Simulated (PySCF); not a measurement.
# CH4FO−, an ion with solvent molecules: interaction energy, part 3 of 4

PySCF 2.14.0. Atoms count from 0, parts from 1. The steps go on from the part before.

### 7 Coupled-cluster interaction energy: CCSD(T) and MP2, 1.61 Å

Job settings and geometry (Å):

```
{"job": {"kind": "intercc", "basis": "aug-cc-pVDZ", "basis_mid": "aug-cc-pVTZ", "basis_large": "aug-cc-pVQZ"}, "charge": -1, "multiplicity": 1, "parts": [{"atoms": "0-0", "charge": -1, "multiplicity": 1}, {"atoms": "1-6", "charge": 0, "multiplicity": 1}]}
F     -0.407090    -0.229767     0.861346
C     -3.074339     0.610719    -0.995450
O     -2.997845    -0.224567     0.093579
H     -2.079990     0.856171    -1.405933
H     -3.566736     1.580614    -0.767551
H     -3.660076     0.161685    -1.822192
H     -1.960230    -0.244173     0.432932
```

With the program's defaults for keys left out, this is: CCSD(T)/aug-cc-pVDZ and MP2/aug-cc-pVTZ, aug-cc-pVQZ counterpoise interaction energy, frozen core, gas phase.

Standard output:

```text
part 1, own basis, geometry of the cluster: E = -99.4507998838 (as before)

part 2, own basis, geometry of the cluster: E = -115.0700910127 (as before)

part 1, own basis, relaxed alone: E = -99.4507998838 (as before)

part 2, own basis, relaxed alone: E = -115.0922550876 (as before)

cluster
final grid: 5744 points
cycle   1  E = -214.5694117771  dE = -2.697e-02  |g| = 8.029e-02  |ddm| = 6.818e-01
cycle   2  E = -214.5725851527  dE = -3.173e-03  |g| = 4.026e-02  |ddm| = 1.657e-01
cycle   3  E = -214.5731844124  dE = -5.993e-04  |g| = 2.219e-02  |ddm| = 6.887e-02
cycle   4  E = -214.5734073650  dE = -2.230e-04  |g| = 4.614e-03  |ddm| = 5.173e-02
cycle   5  E = -214.5734205544  dE = -1.319e-05  |g| = 1.218e-03  |ddm| = 1.278e-02
cycle   6  E = -214.5734215568  dE = -1.002e-06  |g| = 2.840e-04  |ddm| = 4.009e-03
cycle   7  E = -214.5734216042  dE = -4.735e-08  |g| = 9.730e-05  |ddm| = 9.567e-04
cycle   8  E = -214.5734216089  dE = -4.726e-09  |g| = 2.258e-05  |ddm| = 3.224e-04
cycle   9  E = -214.5734216092  dE = -2.718e-10  |g| = 9.462e-06  |ddm| = 8.325e-05
converged SCF energy = -214.5734216092

part 1 in the basis of the cluster
final grid: 5744 points
cycle   1  E = -99.4508994063  dE = -9.590e-05  |g| = 2.098e-03  |ddm| = 2.220e-01
cycle   2  E = -99.4509007060  dE = -1.300e-06  |g| = 2.748e-04  |ddm| = 3.196e-02
cycle   3  E = -99.4509007548  dE = -4.881e-08  |g| = 5.232e-05  |ddm| = 6.872e-03
cycle   4  E = -99.4509007564  dE = -1.642e-09  |g| = 3.080e-05  |ddm| = 8.690e-04
cycle   5  E = -99.4509007567  dE = -2.761e-10  |g| = 4.729e-06  |ddm| = 2.611e-04
converged SCF energy = -99.4509007567

part 2 in the basis of the cluster
final grid: 5744 points
cycle   1  E = -115.0701310207  dE = -3.990e-05  |g| = 1.184e-03  |ddm| = 2.355e-01
cycle   2  E = -115.0701314384  dE = -4.177e-07  |g| = 1.363e-04  |ddm| = 2.466e-02
cycle   3  E = -115.0701314453  dE = -6.943e-09  |g| = 1.123e-05  |ddm| = 3.354e-03
cycle   4  E = -115.0701314454  dE = -4.508e-11  |g| = 6.125e-06  |ddm| = 1.453e-04
converged SCF energy = -115.0701314454

Interaction energy (kcal/mol)
  counterpoise      -34.252
  uncorrected       -35.104
  dispersion part     0.000
  deformation        10.541
  binding           -23.711

Decomposition of the uncorrected value (kcal/mol)
  electrostatic     -34.042
  Pauli              20.519
  orbital           -19.438
  dispersion          0.000
  correlation        -2.143

Charge of each part in the cluster: -0.928 -0.072
part 1, own basis, geometry of the cluster: E = -99.4574528722 (as before)

part 2, own basis, geometry of the cluster: E = -115.0774064520 (as before)

part 1, own basis, relaxed alone: E = -99.4574528722 (as before)

part 2, own basis, relaxed alone: E = -115.0997625886 (as before)

cluster
final grid: 5744 points
cycle   1  E = -214.5833704271  dE = -2.727e-02  |g| = 8.101e-02  |ddm| = 6.893e-01
cycle   2  E = -214.5865812880  dE = -3.211e-03  |g| = 4.086e-02  |ddm| = 1.567e-01
cycle   3  E = -214.5871879007  dE = -6.066e-04  |g| = 2.243e-02  |ddm| = 6.585e-02
cycle   4  E = -214.5874148717  dE = -2.270e-04  |g| = 4.741e-03  |ddm| = 5.033e-02
cycle   5  E = -214.5874283764  dE = -1.350e-05  |g| = 1.258e-03  |ddm| = 1.246e-02
cycle   6  E = -214.5874294331  dE = -1.057e-06  |g| = 2.915e-04  |ddm| = 4.230e-03
cycle   7  E = -214.5874294833  dE = -5.019e-08  |g| = 1.001e-04  |ddm| = 1.248e-03
cycle   8  E = -214.5874294882  dE = -4.917e-09  |g| = 2.397e-05  |ddm| = 4.292e-04
cycle   9  E = -214.5874294885  dE = -2.919e-10  |g| = 9.771e-06  |ddm| = 9.438e-05
converged SCF energy = -214.5874294885

part 1 in the basis of the cluster
final grid: 5744 points
cycle   1  E = -99.4574894222  dE = -3.251e-05  |g| = 1.106e-03  |ddm| = 1.863e-01
cycle   2  E = -99.4574898344  dE = -4.122e-07  |g| = 1.430e-04  |ddm| = 2.429e-02
cycle   3  E = -99.4574898522  dE = -1.772e-08  |g| = 4.181e-05  |ddm| = 4.998e-03
cycle   4  E = -99.4574898529  dE = -7.726e-10  |g| = 1.824e-05  |ddm| = 5.847e-04
converged SCF energy = -99.4574898529

part 2 in the basis of the cluster
final grid: 5744 points
cycle   1  E = -115.0774175700  dE = -1.110e-05  |g| = 5.618e-04  |ddm| = 2.220e-01
cycle   2  E = -115.0774176671  dE = -9.709e-08  |g| = 5.918e-05  |ddm| = 1.949e-02
cycle   3  E = -115.0774176685  dE = -1.402e-09  |g| = 3.612e-06  |ddm| = 2.240e-03
cycle   4  E = -115.0774176685  dE = -7.304e-12  |g| = 1.149e-06  |ddm| = 9.369e-05
converged SCF energy = -115.0774176685

Interaction energy (kcal/mol)
  counterpoise      -34.589
  uncorrected       -35.135
  dispersion part     0.000
  deformation        10.797
  binding           -23.791

Decomposition of the uncorrected value (kcal/mol)
  electrostatic     -33.843
  Pauli              20.517
  orbital           -19.659
  dispersion          0.000
  correlation        -2.150

Charge of each part in the cluster: -0.928 -0.072
part 1 in the basis of the cluster: E(HF) = -99.428495853  E2 = -0.238961819  E(CCSD corr) = -0.235680917  (T) = -0.006342264
part 2 in the basis of the cluster: E(HF) = -115.039941201  E2 = -0.365788737  E(CCSD corr) = -0.388948137  (T) = -0.010979903
cluster: E(HF) = -214.520478705  E2 = -0.605898719  E(CCSD corr) = -0.625011161  (T) = -0.017972599

Counterpoise interaction energy (kcal/mol)
  hf_small                 -32.657
  mp2_small                -33.377
  ccsd_small               -32.896
  ccsdt_small              -33.305
  hf_large                 -32.958
  mp2_large                -34.589
  hf_middle                -32.875
  mp2_middle               -34.252
  scs_mp2_large            -33.449
  mp2_limit                -34.774
  ccsdt_less_mp2             0.073
  ccsdt_limit_estimate     -34.701
  bsse_mp2_large             0.546
```

It took 3.4 min on 1 thread of Arm Neoverse N1, shared host; peak memory 1.4 GiB.

Contacts at this geometry (a selection, picked against the atoms' radii; other short pairs can be missing):

| atoms | distance (Å) | kind (by distance and angle) | angle (°) |
| --- | --- | --- | --- |
| H6···F0 | 1.61 | hydrogen bond | 177 |

```
                 method  interaction energy (kcal/mol)  from CCSD(T), limit estimate (kcal/mol)
         HF/aug-cc-pVDZ                         -32.66                                    +2.04
        MP2/aug-cc-pVDZ                         -33.38                                    +1.32
       CCSD/aug-cc-pVDZ                         -32.90                                    +1.80
    CCSD(T)/aug-cc-pVDZ                         -33.30                                    +1.40
         HF/aug-cc-pVQZ                         -32.96                                    +1.74
        MP2/aug-cc-pVQZ                         -34.59                                    +0.11
    SCS-MP2/aug-cc-pVQZ                         -33.45                                    +1.25
      MP2, extrapolated                         -34.77                                    -0.07
CCSD(T), limit estimate                         -34.70                                        0
```

These energies keep the parts at their geometry in the cluster; deforming them to it costs 10.80 kcal/mol (MP2).

### 8 Coupled-cluster interaction energy: CCSD(T) and MP2, 1.16 Å

Job settings and geometry (Å):

```
{"job": {"kind": "intercc", "basis": "aug-cc-pVDZ", "basis_mid": "aug-cc-pVTZ", "basis_large": "aug-cc-pVQZ"}, "charge": -1, "multiplicity": 1, "parts": [{"atoms": "0-0", "charge": -1, "multiplicity": 1}, {"atoms": "1-6", "charge": 0, "multiplicity": 1}]}
F     -0.407090    -0.229767     0.861346
C     -2.639460     0.614752    -0.875494
O     -2.562966    -0.220534     0.213535
H     -1.645111     0.860204    -1.285977
H     -3.131857     1.584648    -0.647595
H     -3.225197     0.165718    -1.702236
H     -1.525351    -0.240140     0.552888
```

Level: CCSD(T)/aug-cc-pVDZ and MP2/aug-cc-pVTZ, aug-cc-pVQZ counterpoise interaction energy, frozen core, gas phase.

Standard output:

```text
part 1, own basis, geometry of the cluster: E = -99.4507998838 (as before)

part 2, own basis, geometry of the cluster: E = -115.0700910127 (as before)

part 1, own basis, relaxed alone: E = -99.4507998838 (as before)

part 2, own basis, relaxed alone: E = -115.0922550876 (as before)

cluster
final grid: 5744 points
cycle   1  E = -214.5667004840  dE = -8.716e-02  |g| = 1.490e-01  |ddm| = 1.518e+00
cycle   2  E = -214.5762875677  dE = -9.587e-03  |g| = 7.164e-02  |ddm| = 3.350e-01
cycle   3  E = -214.5779868191  dE = -1.699e-03  |g| = 3.700e-02  |ddm| = 1.368e-01
cycle   4  E = -214.5784871013  dE = -5.003e-04  |g| = 6.272e-03  |ddm| = 8.346e-02
cycle   5  E = -214.5785085097  dE = -2.141e-05  |g| = 2.131e-03  |ddm| = 1.927e-02
cycle   6  E = -214.5785099164  dE = -1.407e-06  |g| = 7.161e-04  |ddm| = 4.276e-03
cycle   7  E = -214.5785101062  dE = -1.898e-07  |g| = 1.380e-04  |ddm| = 1.748e-03
cycle   8  E = -214.5785101176  dE = -1.137e-08  |g| = 2.408e-05  |ddm| = 5.364e-04
cycle   9  E = -214.5785101179  dE = -3.288e-10  |g| = 5.638e-06  |ddm| = 1.327e-04
converged SCF energy = -214.5785101179

part 1 in the basis of the cluster
final grid: 5744 points
cycle   1  E = -99.4509753827  dE = -1.711e-04  |g| = 2.913e-03  |ddm| = 4.074e-01
cycle   2  E = -99.4509774492  dE = -2.066e-06  |g| = 3.512e-04  |ddm| = 5.724e-02
cycle   3  E = -99.4509775102  dE = -6.100e-08  |g| = 4.159e-05  |ddm| = 1.054e-02
cycle   4  E = -99.4509775122  dE = -2.011e-09  |g| = 1.618e-05  |ddm| = 1.170e-03
cycle   5  E = -99.4509775123  dE = -1.300e-10  |g| = 8.441e-06  |ddm| = 1.225e-04
converged SCF energy = -99.4509775123

part 2 in the basis of the cluster
final grid: 5744 points
cycle   1  E = -115.0701572953  dE = -6.611e-05  |g| = 1.593e-03  |ddm| = 4.433e-01
cycle   2  E = -115.0701579483  dE = -6.531e-07  |g| = 1.777e-04  |ddm| = 4.305e-02
cycle   3  E = -115.0701579587  dE = -1.034e-08  |g| = 1.596e-05  |ddm| = 5.331e-03
cycle   4  E = -115.0701579587  dE = -6.895e-11  |g| = 8.905e-06  |ddm| = 1.866e-04
converged SCF energy = -115.0701579587

Interaction energy (kcal/mol)
  counterpoise      -36.317
  uncorrected       -38.128
  dispersion part     0.000
  deformation        10.541
  binding           -25.776

Decomposition of the uncorrected value (kcal/mol)
  electrostatic     -68.278
  Pauli              94.230
  orbital           -62.106
  dispersion          0.000
  correlation        -1.974

Charge of each part in the cluster: -0.846 -0.154
part 1, own basis, geometry of the cluster: E = -99.4574528722 (as before)

part 2, own basis, geometry of the cluster: E = -115.0774064520 (as before)

part 1, own basis, relaxed alone: E = -99.4574528722 (as before)

part 2, own basis, relaxed alone: E = -115.0997625886 (as before)

cluster
final grid: 5744 points
cycle   1  E = -214.5806311613  dE = -8.700e-02  |g| = 1.495e-01  |ddm| = 1.544e+00
cycle   2  E = -214.5902650159  dE = -9.634e-03  |g| = 7.262e-02  |ddm| = 2.908e-01
cycle   3  E = -214.5919760877  dE = -1.711e-03  |g| = 3.732e-02  |ddm| = 1.225e-01
cycle   4  E = -214.5924886516  dE = -5.126e-04  |g| = 6.369e-03  |ddm| = 7.868e-02
cycle   5  E = -214.5925101045  dE = -2.145e-05  |g| = 2.169e-03  |ddm| = 1.808e-02
cycle   6  E = -214.5925115896  dE = -1.485e-06  |g| = 7.513e-04  |ddm| = 4.374e-03
cycle   7  E = -214.5925117911  dE = -2.014e-07  |g| = 1.424e-04  |ddm| = 1.908e-03
cycle   8  E = -214.5925118031  dE = -1.202e-08  |g| = 2.523e-05  |ddm| = 7.145e-04
cycle   9  E = -214.5925118034  dE = -3.556e-10  |g| = 5.804e-06  |ddm| = 1.689e-04
converged SCF energy = -214.5925118034

part 1 in the basis of the cluster
final grid: 5744 points
cycle   1  E = -99.4575122386  dE = -5.451e-05  |g| = 1.458e-03  |ddm| = 3.554e-01
cycle   2  E = -99.4575128330  dE = -5.945e-07  |g| = 1.731e-04  |ddm| = 4.582e-02
cycle   3  E = -99.4575128558  dE = -2.271e-08  |g| = 4.188e-05  |ddm| = 8.523e-03
cycle   4  E = -99.4575128567  dE = -9.427e-10  |g| = 2.240e-05  |ddm| = 9.167e-04
converged SCF energy = -99.4575128567

part 2 in the basis of the cluster
final grid: 5744 points
cycle   1  E = -115.0774244239  dE = -1.822e-05  |g| = 7.191e-04  |ddm| = 4.104e-01
cycle   2  E = -115.0774245588  dE = -1.349e-07  |g| = 7.064e-05  |ddm| = 3.691e-02
cycle   3  E = -115.0774245607  dE = -1.911e-09  |g| = 4.591e-06  |ddm| = 4.206e-03
cycle   4  E = -115.0774245607  dE = -1.288e-11  |g| = 8.509e-07  |ddm| = 1.818e-04
converged SCF energy = -115.0774245607

Interaction energy (kcal/mol)
  counterpoise      -37.066
  uncorrected       -38.228
  dispersion part     0.000
  deformation        10.797
  binding           -26.269

Decomposition of the uncorrected value (kcal/mol)
  electrostatic     -68.412
  Pauli              94.287
  orbital           -62.050
  dispersion          0.000
  correlation        -2.054

Charge of each part in the cluster: -0.846 -0.154
part 1 in the basis of the cluster: E(HF) = -99.428596557  E2 = -0.240330245  E(CCSD corr) = -0.237031553  (T) = -0.006533881
part 2 in the basis of the cluster: E(HF) = -115.040040493  E2 = -0.366271583  E(CCSD corr) = -0.389399090  (T) = -0.011021206
cluster: E(HF) = -214.523583149  E2 = -0.604691478  E(CCSD corr) = -0.623966270  (T) = -0.017803008

Counterpoise interaction energy (kcal/mol)
  hf_small                 -34.479
  mp2_small                -33.280
  ccsd_small               -32.933
  ccsdt_small              -33.088
  hf_large                 -36.129
  mp2_large                -37.066
  hf_middle                -36.003
  mp2_middle               -36.317
  scs_mp2_large            -35.154
  mp2_limit                -37.521
  ccsdt_less_mp2             0.192
  ccsdt_limit_estimate     -37.329
  bsse_mp2_large             1.162
```

It took 3.4 min on 1 thread of Arm Neoverse N1, shared host; peak memory 1.4 GiB.

Contacts at this geometry (a selection, picked against the atoms' radii; other short pairs can be missing):

```csv
atoms,distance (Å),kind (by distance and angle),angle (°)
H6···F0,1.16,hydrogen bond,177
```

Differences are taken before rounding.

| method | interaction energy (kcal/mol) | from CCSD(T), limit estimate (kcal/mol) |
| --- | --- | --- |
| HF/aug-cc-pVDZ | -34.48 | +2.85 |
| MP2/aug-cc-pVDZ | -33.28 | +4.05 |
| CCSD/aug-cc-pVDZ | -32.93 | +4.40 |
| CCSD(T)/aug-cc-pVDZ | -33.09 | +4.24 |
| HF/aug-cc-pVQZ | -36.13 | +1.20 |
| MP2/aug-cc-pVQZ | -37.07 | +0.26 |
| SCS-MP2/aug-cc-pVQZ | -35.15 | +2.17 |
| MP2, extrapolated | -37.52 | -0.19 |
| CCSD(T), limit estimate | -37.33 | 0 |

These energies keep the parts at their geometry in the cluster; deforming them to it costs 10.80 kcal/mol (MP2).

### 9 Coupled-cluster interaction energy: CCSD(T) and MP2, 1.93 Å

Job settings and geometry (Å):

```
{"job": {"kind": "intercc", "basis": "aug-cc-pVDZ", "basis_mid": "aug-cc-pVTZ", "basis_large": "aug-cc-pVQZ"}, "charge": -1, "multiplicity": 1, "parts": [{"atoms": "0-0", "charge": -1, "multiplicity": 1}, {"atoms": "1-6", "charge": 0, "multiplicity": 1}]}
F     -0.407090    -0.229767     0.861346
C     -3.384967     0.607838    -1.081132
O     -3.308473    -0.227448     0.007897
H     -2.390618     0.853290    -1.491616
H     -3.877364     1.577733    -0.853234
H     -3.970704     0.158804    -1.907875
H     -2.270858    -0.247054     0.347250
```

Level: CCSD(T)/aug-cc-pVDZ and MP2/aug-cc-pVTZ, aug-cc-pVQZ counterpoise interaction energy, frozen core, gas phase.

Standard output:

```text
part 1, own basis, geometry of the cluster: E = -99.4507998838 (as before)

part 2, own basis, geometry of the cluster: E = -115.0700910127 (as before)

part 1, own basis, relaxed alone: E = -99.4507998838 (as before)

part 2, own basis, relaxed alone: E = -115.0922550876 (as before)

cluster
final grid: 5744 points
cycle   1  E = -214.5598238341  dE = -1.404e-02  |g| = 5.584e-02  |ddm| = 4.692e-01
cycle   2  E = -214.5614108828  dE = -1.587e-03  |g| = 2.627e-02  |ddm| = 1.204e-01
cycle   3  E = -214.5617070495  dE = -2.962e-04  |g| = 1.487e-02  |ddm| = 4.973e-02
cycle   4  E = -214.5618115001  dE = -1.045e-04  |g| = 3.723e-03  |ddm| = 3.539e-02
cycle   5  E = -214.5618193818  dE = -7.882e-06  |g| = 1.082e-03  |ddm| = 9.474e-03
cycle   6  E = -214.5618200733  dE = -6.915e-07  |g| = 4.364e-04  |ddm| = 3.314e-03
cycle   7  E = -214.5618201383  dE = -6.492e-08  |g| = 1.143e-04  |ddm| = 8.799e-04
cycle   8  E = -214.5618201463  dE = -8.090e-09  |g| = 3.210e-05  |ddm| = 4.130e-04
cycle   9  E = -214.5618201468  dE = -4.895e-10  |g| = 8.715e-06  |ddm| = 9.083e-05
converged SCF energy = -214.5618201468

part 1 in the basis of the cluster
final grid: 5744 points
cycle   1  E = -99.4508703248  dE = -6.733e-05  |g| = 1.780e-03  |ddm| = 1.755e-01
cycle   2  E = -99.4508714050  dE = -1.080e-06  |g| = 2.565e-04  |ddm| = 2.303e-02
cycle   3  E = -99.4508714471  dE = -4.206e-08  |g| = 6.769e-05  |ddm| = 5.006e-03
cycle   4  E = -99.4508714486  dE = -1.485e-09  |g| = 2.695e-05  |ddm| = 4.968e-04
cycle   5  E = -99.4508714489  dE = -3.742e-10  |g| = 3.989e-06  |ddm| = 3.304e-04
converged SCF energy = -99.4508714489

part 2 in the basis of the cluster
final grid: 5744 points
cycle   1  E = -115.0701167476  dE = -2.544e-05  |g| = 9.366e-04  |ddm| = 1.871e-01
cycle   2  E = -115.0701170408  dE = -2.931e-07  |g| = 1.140e-04  |ddm| = 2.149e-02
cycle   3  E = -115.0701170462  dE = -5.452e-09  |g| = 8.693e-06  |ddm| = 3.130e-03
cycle   4  E = -115.0701170462  dE = -3.439e-11  |g| = 4.129e-06  |ddm| = 1.270e-04
converged SCF energy = -115.0701170462

Interaction energy (kcal/mol)
  counterpoise      -26.621
  uncorrected       -27.209
  dispersion part     0.000
  deformation        10.541
  binding           -16.080

Decomposition of the uncorrected value (kcal/mol)
  electrostatic     -22.646
  Pauli               7.025
  orbital           -10.060
  dispersion          0.000
  correlation        -1.528

Charge of each part in the cluster: -0.959 -0.041
part 1, own basis, geometry of the cluster: E = -99.4574528722 (as before)

part 2, own basis, geometry of the cluster: E = -115.0774064520 (as before)

part 1, own basis, relaxed alone: E = -99.4574528722 (as before)

part 2, own basis, relaxed alone: E = -115.0997625886 (as before)

cluster
final grid: 5744 points
cycle   1  E = -214.5737992319  dE = -1.407e-02  |g| = 5.631e-02  |ddm| = 4.625e-01
cycle   2  E = -214.5754010024  dE = -1.602e-03  |g| = 2.663e-02  |ddm| = 1.130e-01
cycle   3  E = -214.5757003245  dE = -2.993e-04  |g| = 1.500e-02  |ddm| = 4.652e-02
cycle   4  E = -214.5758059699  dE = -1.056e-04  |g| = 3.826e-03  |ddm| = 3.370e-02
cycle   5  E = -214.5758140021  dE = -8.032e-06  |g| = 1.103e-03  |ddm| = 9.332e-03
cycle   6  E = -214.5758147262  dE = -7.241e-07  |g| = 4.422e-04  |ddm| = 3.779e-03
cycle   7  E = -214.5758147927  dE = -6.645e-08  |g| = 1.181e-04  |ddm| = 1.082e-03
cycle   8  E = -214.5758148012  dE = -8.521e-09  |g| = 3.252e-05  |ddm| = 5.798e-04
cycle   9  E = -214.5758148017  dE = -5.043e-10  |g| = 9.055e-06  |ddm| = 9.503e-05
converged SCF energy = -214.5758148017

part 1 in the basis of the cluster
final grid: 5744 points
cycle   1  E = -99.4574807784  dE = -2.442e-05  |g| = 1.018e-03  |ddm| = 1.551e-01
cycle   2  E = -99.4574811464  dE = -3.680e-07  |g| = 1.379e-04  |ddm| = 2.091e-02
cycle   3  E = -99.4574811628  dE = -1.637e-08  |g| = 4.273e-05  |ddm| = 4.366e-03
cycle   4  E = -99.4574811635  dE = -7.001e-10  |g| = 1.614e-05  |ddm| = 4.560e-04
converged SCF energy = -99.4574811635

part 2 in the basis of the cluster
final grid: 5744 points
cycle   1  E = -115.0774149975  dE = -8.198e-06  |g| = 4.833e-04  |ddm| = 1.596e-01
cycle   2  E = -115.0774150719  dE = -7.444e-08  |g| = 5.170e-05  |ddm| = 1.449e-02
cycle   3  E = -115.0774150730  dE = -1.115e-09  |g| = 2.982e-06  |ddm| = 1.764e-03
cycle   4  E = -115.0774150731  dE = -5.258e-12  |g| = 6.985e-07  |ddm| = 8.167e-05
converged SCF energy = -115.0774150731

Interaction energy (kcal/mol)
  counterpoise      -26.813
  uncorrected       -27.163
  dispersion part     0.000
  deformation        10.797
  binding           -16.015

Decomposition of the uncorrected value (kcal/mol)
  electrostatic     -22.588
  Pauli               6.987
  orbital           -10.097
  dispersion          0.000
  correlation        -1.465

Charge of each part in the cluster: -0.959 -0.041
part 1 in the basis of the cluster: E(HF) = -99.428382119  E2 = -0.238473007  E(CCSD corr) = -0.235209927  (T) = -0.006230945
part 2 in the basis of the cluster: E(HF) = -115.039915168  E2 = -0.365672101  E(CCSD corr) = -0.388844525  (T) = -0.010963150
cluster: E(HF) = -214.509132942  E2 = -0.605097684  E(CCSD corr) = -0.624416921  (T) = -0.017732656

Counterpoise interaction energy (kcal/mol)
  hf_small                 -25.625
  mp2_small                -26.223
  ccsd_small               -25.852
  ccsdt_small              -26.190
  hf_large                 -25.677
  mp2_large                -26.813
  hf_middle                -25.622
  mp2_middle               -26.621
  scs_mp2_large            -26.072
  mp2_limit                -26.913
  ccsdt_less_mp2             0.032
  ccsdt_limit_estimate     -26.881
  bsse_mp2_large             0.350
```

Wall time 3.5 min (1 thread of Arm Neoverse N1, shared host); peak memory 1.4 GiB.

Contacts at this geometry (a selection, picked against the atoms' radii; other short pairs can be missing):

| atoms | distance (Å) | kind (by distance and angle) | angle (°) |
| --- | --- | --- | --- |
| H6···F0 | 1.93 | hydrogen bond | 177 |

```csv
method,interaction energy (kcal/mol),"from CCSD(T), limit estimate (kcal/mol)"
HF/aug-cc-pVDZ,-25.62,+1.26
MP2/aug-cc-pVDZ,-26.22,+0.66
CCSD/aug-cc-pVDZ,-25.85,+1.03
CCSD(T)/aug-cc-pVDZ,-26.19,+0.69
HF/aug-cc-pVQZ,-25.68,+1.20
MP2/aug-cc-pVQZ,-26.81,+0.07
SCS-MP2/aug-cc-pVQZ,-26.07,+0.81
"MP2, extrapolated",-26.91,-0.03
"CCSD(T), limit estimate",-26.88,0
```

These energies keep the parts at their geometry in the cluster; deforming them to it costs 10.80 kcal/mol (MP2).

[end of part 3 of 4]
